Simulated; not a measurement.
## Molecular dynamics of CH2O2 + CH3Cl

Input:

```yaml
crystal:
  periodic: [false, false, false]
  atoms:
    - { symbol: C, position_ang: [0.118238, 0.3004, -1.896692] }
    - { symbol: Cl, position_ang: [-1.705282, 0.442033, -1.755553] }
    - { symbol: H, position_ang: [0.336646, -0.519754, -2.594001] }
    - { symbol: H, position_ang: [0.523322, 0.09322, -0.880149] }
    - { symbol: H, position_ang: [0.497066, 1.250586, -2.296989] }
    - { symbol: O, position_ang: [-0.198635, -0.451713, 2.873984] }
    - { symbol: C, position_ang: [-0.132311, -0.230894, 1.492062] }
    - { symbol: O, position_ang: [0.938907, -0.231702, 0.845805] }
    - { symbol: H, position_ang: [0.785984, -0.590351, 3.116857] }
    - { symbol: H, position_ang: [-1.163936, -0.061726, 1.094675] }
basis:
  gaussian: { orbitals: STO-3G }
hamiltonian:
  xc: r2scanh
  dispersion: d4
md:
  timestep: 0.5
  n_steps: 554
  ensemble: nve
  temperature: 100.0
  initial_velocities: maxwell_boltzmann
  seed: 737204
```

Run as:

```bash
$ dft run input.yaml --threads 1 --pin off --max-ram 2048MiB --backend cpu --events-out ev --progress --plain --runs-dir out
```

It starts from a relaxed structure.

Output, in part (step lines, the closing report, with atoms numbered from 0):

```
md step     0: t =     0.00 fs  T =   100.0 K  F+E_penalty+E_count = -18549.88394360 eV  E_kin = 0.103408 eV  conserved = -18549.78053560 eV  (22 SCF iters)
md step     1: t =     0.50 fs  T =    98.7 K  F+E_penalty+E_count = -18549.88259356 eV  E_kin = 0.102070 eV  conserved = -18549.78052315 eV  (29 SCF iters)
md step     2: t =     1.00 fs  T =    95.0 K  F+E_penalty+E_count = -18549.87871912 eV  E_kin = 0.098238 eV  conserved = -18549.78048155 eV  (28 SCF iters)
md step     3: t =     1.50 fs  T =    89.5 K  F+E_penalty+E_count = -18549.87298560 eV  E_kin = 0.092561 eV  conserved = -18549.78042448 eV  (28 SCF iters)
md step     4: t =     2.00 fs  T =    83.1 K  F+E_penalty+E_count = -18549.86629859 eV  E_kin = 0.085929 eV  conserved = -18549.78037006 eV  (21 SCF iters)
md step     5: t =     2.50 fs  T =    76.6 K  F+E_penalty+E_count = -18549.85952147 eV  E_kin = 0.079188 eV  conserved = -18549.78033342 eV  (21 SCF iters)
md step     6: t =     3.00 fs  T =    70.5 K  F+E_penalty+E_count = -18549.85323614 eV  E_kin = 0.072915 eV  conserved = -18549.78032159 eV  (21 SCF iters)
md step     7: t =     3.50 fs  T =    65.1 K  F+E_penalty+E_count = -18549.84763573 eV  E_kin = 0.067305 eV  conserved = -18549.78033062 eV  (21 SCF iters)
[... lines left out ...]
md step   551: t =   275.50 fs  T =    33.7 K  F+E_penalty+E_count = -18549.81522346 eV  E_kin = 0.034855 eV  conserved = -18549.78036867 eV  (23 SCF iters)
md step   552: t =   276.00 fs  T =    34.1 K  F+E_penalty+E_count = -18549.81569406 eV  E_kin = 0.035308 eV  conserved = -18549.78038612 eV  (21 SCF iters)
md step   553: t =   276.50 fs  T =    34.5 K  F+E_penalty+E_count = -18549.81603090 eV  E_kin = 0.035637 eV  conserved = -18549.78039413 eV  (21 SCF iters)
md step   554: t =   277.00 fs  T =    34.5 K  F+E_penalty+E_count = -18549.81610977 eV  E_kin = 0.035720 eV  conserved = -18549.78038953 eV  (23 SCF iters)
Total energy: -18549.81611492 eV, -681.6931687062 hartree
Atom 0 at     0.113813     0.262528    -1.900242 Å, force     0.046081    -0.137273     0.172443 eV/Å
Atom 1 at    -1.708028     0.446902    -1.755943 Å, force     0.124878     0.253171    -0.038004 eV/Å
Atom 2 at     0.270803    -0.573796    -2.585845 Å, force     0.176441    -0.274454    -0.022332 eV/Å
Atom 3 at     0.506541     0.055280    -0.874833 Å, force     0.044207     0.017300    -0.163910 eV/Å
Atom 4 at     0.580005     1.161366    -2.330906 Å, force    -0.350789     0.160559     0.090089 eV/Å
Atom 5 at    -0.196125    -0.514696     2.851893 Å, force    -0.114398     0.488095     0.222636 eV/Å
Atom 6 at    -0.140233    -0.165584     1.493409 Å, force     0.820811    -0.707725     0.205033 eV/Å
Atom 7 at     0.950883    -0.197541     0.872116 Å, force    -0.420601     0.384844    -0.215520 eV/Å
Atom 8 at     0.800068    -0.534251     3.103537 Å, force    -0.202657    -0.249734    -0.141950 eV/Å
Atom 9 at    -1.164561     0.022673     1.101411 Å, force    -0.123973     0.065217    -0.108486 eV/Å
Dipole moment:     0.426014    -0.057915     0.318708 e Å
```

The steps, from the saved trajectory:

```csv
time (fs),T (K),potential energy less start (eV),conserved less start (meV/atom)
0,100,0.000,0.00
9,44,0.058,0.01
18,51,0.051,0.01
27,75,0.026,0.01
36,31,0.072,0.02
45,63,0.038,0.02
54,49,0.053,0.02
63,36,0.067,0.02
72,60,0.042,0.01
81,44,0.058,0.02
90,59,0.043,0.01
99,57,0.045,0.01
108,35,0.067,0.01
117,68,0.033,0.01
126,42,0.060,0.01
135,35,0.067,0.01
144,58,0.043,0.02
153,37,0.065,0.02
162,43,0.060,0.02
171,61,0.041,0.02
180,42,0.061,0.02
189,46,0.056,0.02
198,65,0.037,0.01
207,44,0.058,0.01
216,59,0.043,0.01
225,60,0.042,0.01
234,48,0.054,0.01
243,59,0.043,0.02
252,49,0.053,0.01
261,50,0.051,0.02
270,60,0.041,0.02
```

All steps were run. The conserved energy stayed within 0.029 meV per atom of its start (net change 0.015 meV per atom), so the integration is sound. Over the second half the temperature averaged 0.51 of the 100 K drawn at the start: a run that starts near a minimum puts about half its kinetic energy into the potential. A run of 0.28 ps of so small a system gives no equilibrium averages. Limits of this set-up: minimal basis.

The same pairs are bonded in the first frame and the last. Pairs count as bonded within 1.25 times the sum of covalent radii (0.12 Å more for H–H).

Last frame:

```xyz
10
Properties=species:S:1:pos:R:3
C 0.114 0.263 -1.900
Cl -1.708 0.447 -1.756
H 0.271 -0.574 -2.586
H 0.506 0.055 -0.875
H 0.580 1.161 -2.331
O -0.196 -0.515 2.852
C -0.140 -0.166 1.493
O 0.951 -0.198 0.872
H 0.800 -0.534 3.103
H -1.165 0.023 1.101
```

The run took 26 min on 1 thread of Arm Neoverse V1, on a shared host, peak memory 0.12 GiB.
